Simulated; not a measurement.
System: InSe (R3m, No. 160). Method: PBE-D3(BJ) (plane waves, PAW).

Run with plane-wave cutoff 500 eV, scalar-relativistic PAW data made under PBE.

Computed at the level's own relaxed cell.

Question: What does this level give for the equilibrium volume per atom, lattice constant a and lattice parameter c?

Answer: 
equilibrium volume per atom: 29.29 Å³/atom
lattice constant a: 4.037 Å
lattice parameter c: 24.904 Å

Spin–orbit coupling is not included.

Computed values are for the static lattice.

It cost around 5 core-minutes (rough) of CPU time.

The program is a code for electronic structure.
